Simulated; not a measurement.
We consider non-magnetic fcc Pd, described by HSE06 without spin polarisation (PAW). Real Pd is non-magnetic too, but screened hybrids can favour a ferromagnetic state, which was not tried here.

An unreconstructed slab of the (100) face, at its r²SCAN geometry and not relaxed again under HSE06 (forces of up to 0.2 eV/Å remain), has 6 atoms, two equal faces of 7.645 Å² each and an energy of -41850.0050 eV. A bulk cell of 2 atoms with the same orientation and in-plane k mesh has -13950.4698 eV. Energies are extrapolated to zero smearing.

Settings: plane-wave cutoff 500 eV, 10×10×1 k mesh (along the axes of the cell as run), Fermi–Dirac smearing 0.1 eV, scalar-relativistic PAW data made under PBE.

Worked out: γ = (E_slab − N E_bulk per atom)/2A = [-41850.0050 − 6 × (-13950.4698/2)]/(2 × 7.645) = 0.0919 eV/Å². With 16.022 J/m² per eV/Å² this is 1.47 J/m², or 0.70 eV per surface cell and face.

Note: exact exchange on metals is sensitive to the k mesh and can open a false gap; the run warned that its exchange threshold was loose for the stress.
